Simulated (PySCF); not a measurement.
**C3HOP (SMILES C#CP=C=O) at 6 levels**

Wanted: a comparison of 6 runs (HF/STO-3G, HF/3-21G, HF/def2-SVP, HF/6-311+G**, B3LYP/6-31G*) of C3HOP. The job is set up through a Python script.

The calculation is run with PySCF 2.14.0.

## Step 1: Starting point

C3HOP has 6 atoms, charge 0, and is taken as a singlet. As SMILES, `C#CP=C=O`. Geometry: relaxed at GFN2-xTB.

Bond lengths: C1–C2 1.203 Å, C2–P3 1.766 Å, P3–C4 1.651 Å, C4–O5 1.160 Å, C1–H6 1.050 Å. Angles: C1–C2–P3 173.9°, C2–P3–C4 86.9°, P3–C4–O5 179.8°, C2–C1–H6 178.4°.

## Step 2: Energy and forces at HF/STO-3G (run 1)

File run.py:

```python
import pyscf.grad
from pyscf import gto

mol = gto.M(
    atom='''
C    1.431860   0.801030   0.347270
C    0.298480   0.434740   0.515240
P   -1.363710  -0.002260   0.921630
C   -1.385090  -0.865230  -0.485860
O   -1.404480  -1.472270  -1.473890
H    2.422940   1.103990   0.175620
''',
    max_memory=1860,
    verbose=4,
    basis='sto-3g',
)

mf = mol.RHF()
mf.conv_tol = 1e-10
mf.kernel()
if not mf.converged:
    mf = mf.newton().run(mf.mo_coeff, mf.mo_occ)

e_tot = mf.e_tot
print(f'total energy: {e_tot:.8f} hartree')
grad = mf.Gradients().kernel()
dip = mf.dip_moment()
pop, q = mf.mulliken_pop()
```

The run is started by

```console
$ OMP_NUM_THREADS=1 python run.py
```

Output:

```text
PySCF version 2.14.0

[... 66 lines left out ...]
converged SCF energy = -523.407373147268
total energy: -523.40737315 hartree
[... 12 lines left out ...]
Dipole moment(X, Y, Z, Debye): -0.61338, -0.33548, -0.13494
[... 37 lines left out ...]
charge of    5H =      0.09467
```

Wall time 1.7 s (1 thread of Intel Xeon at 2.70GHz, shared host); peak memory 0.12 GiB.

## Step 3: Energy and gradient at HF/3-21G (run 2)

File input.py:

```python
# C#CP=C=O
import pyscf.grad
from pyscf import gto

mol = gto.M(
    atom='''
C      2.705823     1.513727     0.656245
C      0.564045     0.821540     0.973662
P     -2.577038    -0.004271     1.741628
C     -2.617441    -1.635048    -0.918142
O     -2.654083    -2.782187    -2.785248
H      4.578693     2.086239     0.331874
''',
    basis='3-21g',
    charge=0,
    verbose=4,
    max_memory=1860,
    unit='bohr',
)

myscf = mol.RHF()
myscf.conv_tol = 1e-10
myscf.kernel()
if not myscf.converged:
    myscf = myscf.newton().run(myscf.mo_coeff, myscf.mo_occ)

energy = myscf.e_tot
print('E(%s) = %.9f' % ('HF', energy))
grad = myscf.Gradients().kernel()
myscf.analyze()
```

The run is started by

```console
$ OMP_NUM_THREADS=1 python input.py
```

Output:

```text
PySCF version 2.14.0

[... 89 lines left out ...]
MO #1   energy= -79.4293598797267  occ= 2
[... 9 lines left out ...]
MO #11  energy= -1.07228313790391  occ= 2
[... 9 lines left out ...]
MO #21  energy= -0.323110875695547 occ= 2
[... 9 lines left out ...]
MO #31  energy= 0.631493798649069  occ= 0
[... 9 lines left out ...]
MO #41  energy= 1.19500276476676   occ= 0
[... 9 lines left out ...]
MO #51  energy= 3.62619558491865   occ= 0
[... 60 lines left out ...]
Dipole moment(X, Y, Z, Debye):  0.64663,  0.19348, -0.11862
```

It took 2.5 s on 1 thread of Intel Xeon at 2.70GHz, shared host; peak memory 0.13 GiB.

Runs 3 to 4 aren't shown in full; the table further down has their settings and results.

## Step 4: Energy and gradient at B3LYP/6-31G(d) (spherical functions) (run 5)

File job.py:

```python
# C#CP=C=O
from pyscf import gto, dft

system = gto.Mole()
system.atom = '''
C      2.705823     1.513727     0.656245
C      0.564045     0.821540     0.973662
P     -2.577038    -0.004271     1.741628
C     -2.617441    -1.635048    -0.918142
O     -2.654083    -2.782187    -2.785248
H      4.578693     2.086239     0.331874
'''
system.verbose = 4
system.basis = '6-31g*'
system.max_memory = 1860
system.unit = 'bohr'
system.build()

myscf = dft.RKS(system)
myscf.xc = 'b3lyp'
myscf.conv_tol = 1e-10
myscf.grids.level = 5
myscf.kernel()
if not myscf.converged:
    myscf = myscf.newton().run(myscf.mo_coeff, myscf.mo_occ)

e_tot = myscf.e_tot
print(f'total energy: {e_tot:.8f} hartree')
grad = myscf.nuc_grad_method().kernel()
myscf.analyze()
```

The run is started by

```console
$ OMP_NUM_THREADS=1 python job.py
```

Output:

```text
PySCF version 2.14.0

[... 102 lines left out ...]
MO #1   energy= -77.0963974514189  occ= 2
[... 14 lines left out ...]
MO #16  energy= -0.472462470270692 occ= 2
[... 14 lines left out ...]
MO #31  energy= 0.301221338799908  occ= 0
[... 14 lines left out ...]
MO #46  energy= 0.800333862264092  occ= 0
[... 14 lines left out ...]
MO #61  energy= 1.58850320044677   occ= 0
[... 14 lines left out ...]
MO #76  energy= 3.20030543403869   occ= 0
[... 85 lines left out ...]
Dipole moment(X, Y, Z, Debye):  0.44676,  0.26976,  0.14250
```

Run time: 24 s. Hardware: 1 thread of Intel Xeon at 2.70GHz, shared host; peak memory 0.74 GiB.

## Step 5: Energy and gradient at B3LYP/6-31G(d) (Cartesian functions) (run 6)

File job.py:

```python
from pyscf import gto, dft

mol = gto.M(
    atom='''
C      1.431860     0.801030     0.347270
C      0.298480     0.434740     0.515240
P     -1.363710    -0.002260     0.921630
C     -1.385090    -0.865230    -0.485860
O     -1.404480    -1.472270    -1.473890
H      2.422940     1.103990     0.175620
''',
    charge=0,
    verbose=4,
    basis='6-31g*',
    cart=True,
    max_memory=1860,
)

myscf = dft.RKS(mol)
myscf.xc = 'b3lyp'
myscf.conv_tol = 1e-10
myscf.grids.level = 5
myscf.kernel()
if not myscf.converged:
    myscf = myscf.newton().run(myscf.mo_coeff, myscf.mo_occ)

etot = myscf.e_tot
print('Final energy', etot)
grad = myscf.nuc_grad_method().kernel()
dip = myscf.dip_moment()
pop, q = myscf.mulliken_pop()
```

The run is started by

```console
$ OMP_NUM_THREADS=1 python job.py
```

Output:

```text
PySCF version 2.14.0

[... 79 lines left out ...]
converged SCF energy = -531.385392293636
Final energy -531.3853922936355
[... 13 lines left out ...]
Dipole moment(X, Y, Z, Debye):  0.44710,  0.27552,  0.15179
[... 88 lines left out ...]
charge of    5H =      0.18856
```

It took 26 s on 1 thread of Intel Xeon at 2.70GHz, shared host; peak memory 0.79 GiB.

## Step 6: The series

```csv
run,level,integration grid,Cartesian functions,energy (Eh),dipole moment (D),HOMO energy (eV),LUMO energy (eV),wall time
1,HF/STO-3G,–,no,-523.407373,0.71,-5.67,6.63,1.7 s
2,HF/3-21G,–,no,-526.883398,0.69,-8.79,2.39,2.5 s
3,HF/def2-SVP,–,no,-529.424094,0.71,-8.94,2.19,5.1 s
4,HF/6-311+G**,–,no,-529.735619,0.76,-8.99,1.35,16 s
5,B3LYP/6-31G* (spherical functions),5,no,-531.379113,0.54,-6.30,-1.95,24 s
6,B3LYP/6-31G* (Cartesian functions),5,yes,-531.385392,0.55,-6.30,-1.96,26 s
```

## Step 7: Outcome

```
                       quantity          value
            run 6: total energy  -531.38539 Eh
           run 6: dipole moment         0.55 D
             run 6: HOMO energy       -6.30 eV
             run 6: LUMO energy       -1.96 eV
           run 6: HOMO–LUMO gap        4.35 eV
run 6: largest force on an atom     1.686 eV/Å
```

**Reading.** The dipole moment (its size) runs from 0.54 D (B3LYP/6-31G*) to 0.76 D (HF/6-311+G**). The two ends differ in method and basis. The HOMO–LUMO gap runs from 4.35 eV (B3LYP/6-31G*) to 12.30 eV (HF/STO-3G). In run 1 the basis is minimal, so the values are rough. All runs together took 75 s, the longest 26 s.
